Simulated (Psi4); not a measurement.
# UPBE0/cc-pCVTZ (density fitting, sweep point 4) run of C3H5 (SMILES [CH2]C=C)

Aim: the energy change on altering one bond length of C3H5 at UPBE0/cc-pCVTZ (density fitting, sweep point 4), from 2 runs. 

The calculation is run with Psi4 1.11.

**1. The structure to begin with**

The species is C3H5 (8 atoms), meant as a doublet with charge 0. As SMILES, `[CH2]C=C`. The coordinates come from a PBE0-D4/def2-TZVP relaxation.

Bond lengths: C1–C2 1.378 Å, C2–C3 1.378 Å, C1–H4 1.084 Å, C1–H5 1.082 Å, C2–H6 1.088 Å, C3–H7 1.084 Å, C3–H8 1.082 Å. Angles: C1–C2–C3 124.8°, C1–C2–H6 117.6°, C3–C2–H6 117.6°, C2–C1–H4 120.9°, C2–C1–H5 121.5°, C2–C3–H7 120.9°, C2–C3–H8 121.5°, H4–C1–H5 117.6°, H7–C3–H8 117.6°.

**2. The energy at UPBE0/cc-pCVTZ (density fitting, sweep point 4)**

File calc.dat:

```
memory 1600 mb

molecule mol {
  0 2
  C     -0.86379381     1.81262530    -1.17786629
  C      0.64798709     0.44030619     0.43822749
  C      0.41687358    -2.11630429     0.87551011
  H     -2.37311807     0.90876929    -2.22874299
  H     -0.59356298     3.82159314    -1.44658535
  H      2.13217799     1.44828610     1.44167206
  H     -1.02801101    -3.21914845    -0.07105370
  H      1.66144721    -3.09612728     2.16864970
  units au
  symmetry c1
}

set globals {
  basis                cc-pCVTZ
  reference            uks
  puream               true
  scf_type             df
  dft_radial_points    99
  dft_spherical_points 590
  maxiter              100
}

result, w = energy('pbe0', return_wfn=True)
```

Launch:

```console
$ psi4 calc.dat calc.out -n 1
```

calc.out:

```text
[...]
  Running in c1 symmetry.
[...]
  Nuclear repulsion =   65.147597194519989
[...]
  Multiplicity = 2
[...]
  Nalpha       = 12
  Nbeta        = 11
[...]
    Number of basis functions: 199
[...]
   @DF-UKS iter   1:  -116.88137666263776   -3.94490e-01   3.59623e-03 DIIS/ADIIS
[...]
   @DF-UKS iter   9:  -117.15286250848980   -2.37465e-08   2.22878e-07 DIIS
[...]
   @S^2 Observed:                7.890638483E-01
[...]
    Orbital Energies [Eh]
    ---------------------
    Alpha Occupied:
       1A    -10.230540     2A    -10.230381     3A    -10.228935
       4A     -0.821951     5A     -0.705293     6A     -0.574242
       7A     -0.495189     8A     -0.451558     9A     -0.397859
      10A     -0.371257    11A     -0.341806    12A     -0.215529
    Alpha Virtual:
      13A      0.038707    14A      0.063964    15A      0.082668
      16A      0.092827    17A      0.135142    18A      0.143737
      19A      0.210321    20A      0.267206    21A      0.294104
      22A      0.303338    23A      0.311240    24A      0.324993
      25A      0.347042    26A      0.371657    27A      0.402047
[...]
  @DF-UKS Final Energy:  -117.15286250848980
   => Energetics <=
    Nuclear Repulsion Energy =             65.1475971945199888
    One-Electron Energy =                -285.0640673195599106
    Two-Electron Energy =                 116.3923046874176492
    DFT Exchange-Correlation Energy =     -13.6286970708675348
    Empirical Dispersion Energy =           0.0000000000000000
    VV10 Nonlocal Energy =                  0.0000000000000000
    Total Energy =                       -117.1528625084898039
[...]
 Multipole Moments:
 ------------------------------------------------------------------------------------
     Multipole            Electronic (a.u.)      Nuclear  (a.u.)        Total (a.u.)
 ------------------------------------------------------------------------------------
 L = 1.  Multiply by 2.5417464519 to convert [e a0] to [Debye]
 Dipole X            :          0.2485636           -0.2333307            0.0152329
 Dipole Y            :          0.1690309           -0.1585509            0.0104800
 Dipole Z            :          0.1680457           -0.1577559            0.0102898
 Magnitude           :                                                    0.0211601
[...]
```

Run time: 33 s. Hardware: 1 thread of Intel Xeon 6975P-C (Granite Rapids), shared host; peak memory 1.2 GiB.

**3. The distorted shape**

File job.inp:

```
memory 1.6 GB

molecule {
  0 2
  C     -1.07997659     0.20546236    -0.96289294
  C      0.43180431    -1.16685675     0.65320084
  C      0.20069080    -3.72346722     1.09048347
  H     -2.58930085    -0.69839364    -2.01376964
  H     -0.59356298     3.82159314    -1.44658535
  H      1.91599521    -0.15887683     1.65664541
  H     -1.24419379    -4.82631139     0.14391965
  H      1.44526443    -4.70329022     2.38362305
  units bohr
  symmetry c1
}

set basis cc-pCVTZ
set reference uks
set puream true
set scf_type df
set dft_radial_points 99
set dft_spherical_points 590
set maxiter 100

E, wfn = energy("pbe0", return_wfn=True)
```

Launch:

```console
$ psi4 job.inp job.out -n 1
```

job.out:

```text
[...]
  Running in c1 symmetry.
[...]
  Nuclear repulsion =   63.109861208464032
[...]
  Multiplicity = 2
[...]
  Nalpha       = 12
  Nbeta        = 11
[...]
    Number of basis functions: 199
[...]
   @DF-UKS iter   1:  -116.61013412728269   -3.16973e-01   4.01327e-03 ADIIS/DIIS
[...]
   @DF-UKS iter  14:  -117.01783973405001   -1.95373e-07   3.24262e-07 DIIS
[...]
   @S^2 Observed:                9.324753933E-01
[...]
    Orbital Energies [Eh]
    ---------------------
    Alpha Occupied:
       1A    -10.286603     2A    -10.241531     3A    -10.240845
       4A     -0.832049     5A     -0.703195     6A     -0.579299
       7A     -0.476929     8A     -0.464000     9A     -0.387228
      10A     -0.352621    11A     -0.309987    12A     -0.226206
    Alpha Virtual:
      13A     -0.064605    14A      0.031990    15A      0.072134
      16A      0.077685    17A      0.112477    18A      0.134980
      19A      0.204579    20A      0.261910    21A      0.283649
      22A      0.286788    23A      0.301522    24A      0.314941
      25A      0.337611    26A      0.347225    27A      0.383663
[...]
  @DF-UKS Final Energy:  -117.01783973405001
   => Energetics <=
    Nuclear Repulsion Energy =             63.1098612084640322
    One-Electron Energy =                -280.7690795556557646
    Two-Electron Energy =                 114.1428287236739720
    DFT Exchange-Correlation Energy =     -13.5014501105322449
    Empirical Dispersion Energy =           0.0000000000000000
    VV10 Nonlocal Energy =                  0.0000000000000000
    Total Energy =                       -117.0178397340500140
[...]
 Multipole Moments:
 ------------------------------------------------------------------------------------
     Multipole            Electronic (a.u.)      Nuclear  (a.u.)        Total (a.u.)
 ------------------------------------------------------------------------------------
 L = 1.  Multiply by 2.5417464519 to convert [e a0] to [Debye]
 Dipole X            :          0.1646421           -0.1392536            0.0253884
 Dipole Y            :         -0.8379720            0.5408443           -0.2971278
 Dipole Z            :          0.3462624           -0.2513067            0.0949557
 Magnitude           :                                                    0.3129634
[...]
```

It took 45 s on 1 thread of Intel Xeon 6975P-C (Granite Rapids), shared host; peak memory 1.2 GiB.

**4. Results**

At UPBE0/cc-pCVTZ (density fitting, sweep point 4):

| quantity | value |
| --- | --- |
| first shape: total energy | -117.15286 Eh |
| first shape: dipole moment | 0.05 D |
| first shape: HOMO energy (highest over α and β) | -5.86 eV |
| first shape: LUMO energy (lowest over α and β) | -1.93 eV |
| first shape: ⟨S²⟩ | 0.789 |
| distorted shape: total energy | -117.01784 Eh |
| distorted shape: dipole moment | 0.80 D |
| distorted shape: HOMO energy (highest over α and β) | -6.16 eV |
| distorted shape: LUMO energy (lowest over α and β) | -2.01 eV |
| distorted shape: ⟨S²⟩ | 0.932 |
| energy change with the C1–H5 bond stretched from 1.082 to 1.948 Å | 3.674 eV |

What this shows: With the C1–H5 bond stretched from 1.082 to 1.948 Å the energy rises by 3.67 eV (85 kcal/mol). ⟨S²⟩ (distorted shape) is 0.93 where a pure doublet has 0.75: the reference is spin-contaminated.
